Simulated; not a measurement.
**C2H3N3 (1H-1,2,4-triazole) at r2SCAN/def2-SVP**

Aim: the vertical singlet–triplet gap of C2H3N3 (1H-1,2,4-triazole) at r2SCAN/def2-SVP, from 2 runs. 

The results are computed with an electronic-structure code.

53 further runs of the same task are left out: 53 set aside as unsound or not needed. Runs told in other sessions of the task aren't counted.

**1. Starting point**

C2H3N3: 8 atoms, total charge 0, spin state singlet. SMILES: `c1nc[nH]n1`. Geometry: relaxed at PBE0-D4/def2-TZVP.

Bond lengths: C1–N2 1.355 Å, N2–C3 1.313 Å, C3–N4 1.340 Å, C1–N5 1.316 Å, N4–N5 1.340 Å, C1–H6 1.079 Å, C3–H7 1.080 Å, N4–H8 1.005 Å. Some angles: C1–N2–C3 102.7°, N2–C1–N5 115.0°, N2–C3–N4 109.8°, C3–N4–N5 110.5°, C1–N5–N4 102.0°, N2–C1–H6 123.3°, N5–C1–H6 121.6°, N2–C3–H7 126.7°, N4–C3–H7 123.6°, C3–N4–H8 129.4°.

**2. A single-point energy at r2SCAN/def2-SVP**

Contents of run.yaml:

```yaml
basis:
  gaussian:
    orbitals: def2-SVP
crystal:
  periodic: [false, false, false]
  atoms:
    - {symbol: C, position_ang: [-0.530960, 1.103010, -0.164660]}
    - {symbol: "N", position_ang: [0.765900, 0.955480, 0.199070]}
    - {symbol: C, position_ang: [0.902380, -0.348850, 0.256780]}
    - {symbol: "N", position_ang: [-0.258410, -0.940460, -0.057820]}
    - {symbol: N, position_ang: [-1.193820, -0.021370, -0.332430]}
    - {symbol: H, position_ang: [-1.000220, 2.063970, -0.309960]}
    - {symbol: H, position_ang: [1.798670, -0.892590, 0.514800]}
    - {symbol: H, position_ang: [-0.483540, -1.919190, -0.105790]}
total_charge: 0
hamiltonian:
  xc: r2scan
accuracy: high
output:
  orbitals: {seedname: orbitals}
```

Started as:

```bash
dft run run.yaml --threads 1 --pin off --max-ram 3480MiB --events-out events.jsonl --progress --plain --runs-dir runs
```

What it wrote:

```text
Warning: RAYON_NUM_THREADS=1 ignored (pool sized by the plan → 1); use --threads N
Functional definition: r2SCAN
  name "r2SCAN"
  parameter k0 = 0.174
  parameter k1 = 0.065
  parameter a1 = 4.9479
  exchange = r2scan_x(k0 = k0, k1 = k1, a1 = a1)
  correlation = r2scan_c
2085 factors; integrals over basis functions are off by at most 3.4e-9 eV
mean field evaluation 1: about -6578.8111 eV, gradient 4.4e1 eV
mean field evaluation 2: about -6575.0033 eV, gradient 6.1e1 eV
mean field evaluation 4: about -6583.4706 eV, gradient 4.7e0 eV
mean field evaluation 8: about -6583.5271 eV, gradient 3.7e-1 eV
mean field evaluation 16: about -6583.5274 eV, gradient 1.8e-6 eV
mean field -6583.52741064 eV, -241.9401698658 hartree, gradient 1.7e-8 eV, S^2 0.000000; 0 other end points of the search recorded, 0 dependent functions left out
reference -6583.52741122 eV, -241.9401698872 hartree; 18, 18 occupied and 67, 67 virtual orbitals, 2085 factors
Total energy: -6583.52741122 eV, -241.9401698872 hartree
```

It took 9.6 s on 1 thread of Arm Neoverse V1, shared host; peak memory 0.26 GiB.

**3. The triplet, same level**

Contents of in.yaml:

```yaml
crystal:
  periodic: [false, false, false]
  atoms:
    - symbol: C
      position_ang: [-0.530960, 1.103010, -0.164660]
    - symbol: N
      position_ang: [0.765900, 0.955480, 0.199070]
    - symbol: C
      position_ang: [0.902380, -0.348850, 0.256780]
    - symbol: "N"
      position_ang: [-0.258410, -0.940460, -0.057820]
    - symbol: "N"
      position_ang: [-1.193820, -0.021370, -0.332430]
    - symbol: H
      position_ang: [-1.000220, 2.063970, -0.309960]
    - symbol: H
      position_ang: [1.798670, -0.892590, 0.514800]
    - symbol: H
      position_ang: [-0.483540, -1.919190, -0.105790]
basis:
  gaussian:
    orbitals: def2-SVP
magnetization:
  spin_polarized: true
  initial_magnetization: 2
hamiltonian:
  xc: r2scan
accuracy: high
output: {orbitals: {seedname: orbitals}}
```

Started as:

```bash
dft run in.yaml --threads 1 --pin off --max-ram 3480MiB --events-out events.jsonl --progress --plain --runs-dir runs
```

What it wrote, shortened:

```text
Warning: RAYON_NUM_THREADS=1 ignored (pool sized by the plan → 1); use --threads N
[... 7 set-up lines as earlier in the session ...]
2085 factors; integrals over basis functions are off by at most 3.4e-9 eV
mean field evaluation 1: about -6573.6592 eV, gradient 3.2e1 eV
mean field evaluation 2: about -6561.3686 eV, gradient 5.6e1 eV
mean field evaluation 4: about -6578.0834 eV, gradient 1.0e1 eV
mean field evaluation 8: about -6578.6244 eV, gradient 3.0e-1 eV
mean field evaluation 16: about -6578.6324 eV, gradient 1.3e-3 eV
mean field evaluation 32: about -6575.4040 eV, gradient 1.7e1 eV
mean field -6578.63239290 eV, -241.7602812820 hartree, gradient 6.2e-8 eV, S^2 2.046121; 3 other end points of the search recorded, 0 dependent functions left out
reference -6578.63239430 eV, -241.7602813334 hartree; 19, 17 occupied and 66, 68 virtual orbitals, 2085 factors
Total energy: -6578.63239430 eV, -241.7602813334 hartree
```

Wall time 23 s (1 thread of Arm Neoverse V1, shared host); peak memory 0.4 GiB.

**4. Results**

At r2SCAN/def2-SVP:

```
                                        quantity          value
                           singlet: total energy  -241.94017 Eh
                            singlet: HOMO energy       -6.68 eV
                            singlet: LUMO energy       -0.67 eV
                          singlet: HOMO–LUMO gap        6.02 eV
                           triplet: total energy  -241.76028 Eh
     triplet: HOMO energy (highest over α and β)       -1.92 eV
                                   triplet: ⟨S²⟩          2.046
vertical energy of the triplet above the singlet       4.895 eV
```

At this shape the triplet lies 4.90 eV (472 kJ/mol) above the singlet.
